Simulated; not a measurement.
**H3NPSi: structure from calculated spectroscopic constants**

These gas-phase data were calculated for one isomer of H3NPSi at PBE-D3(BJ)/def2-SVP (harmonic, unscaled wavenumbers; equilibrium rotational constants with average atomic masses):

```
rotational constants            : 63.95, 2.993, 2.961 GHz
all wavenumbers above 1500 cm⁻¹ : 2176, 2173, 2125
```

Candidates:

(1) `[SiH3]N=[P]`, a doublet
(2) `N1[SiH2][P]1`, a doublet

Question: Which structure fits?

Answer: Candidate (1). No mode falls between 3250 and 3800 cm⁻¹, where the N–H stretch of (2) would stand.

The same quantities for all candidates:

```
     rotational constants (GHz)  wavenumbers above 1500 cm⁻¹  E above the lowest, PBE-D3(BJ)/def2-SVP (kcal/mol)
(1)         63.95, 2.993, 2.961             2176, 2173, 2125                                                 2.6
(2)         17.58, 6.046, 4.766             3541, 2184, 2166                                                 0.0
```

Harmonic stretches to hydrogen usually lie a few per cent above observed fundamentals. Open shells are spin-unrestricted. Programs: an electronic-structure code.

Cost: 4 timed runs behind this (inputs of 6 atoms) needed 71 s to 4.2 min of wall time each, on one thread of Intel Xeon at 2.5 GHz (Skylake/Cascade Lake). The hosts were shared, so the times are rough. The program was a development build.
